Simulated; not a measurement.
System: hcp Co. Method: PBE (plane waves, PAW).

Numerical settings: plane-wave cutoff 520 eV, 30×30×16 k mesh (along the axes of the cell as run), Fermi–Dirac smearing of 0.04 eV width, spin-polarised with parallel moments, scalar-relativistic PAW data made under PBE.

Computed at the level's own relaxed cell.

Hill averages of the elastic tensor: K = 211.8 GPa, G = 103.5 GPa. Volume 10.862 Å³/atom, mean atomic mass 58.933 u.

Problem. Work out the density, the sound velocities of a polycrystal and the elastic Debye temperature, and Pugh's ratio at this level.

Solution. ρ = 1.66054 × 58.933/10.862 = 9.009 g/cm³. v_l = √[(K + 4G/3)/ρ] = 6.231 km/s and v_t = √(G/ρ) = 3.389 km/s. The mean follows from 3/v_m³ = 1/v_l³ + 2/v_t³: v_m = 3.781 km/s. Θ_D = (ħ/k_B) v_m (6π²/V)^(1/3) = 76.38 K Å s/km × 3.781 × 1.7600 Å⁻¹ = 508 K, counting all atoms of the cell. K/G = 2.05, to be set beside Pugh's rough bound of 1.75 between brittle and ductile metals.
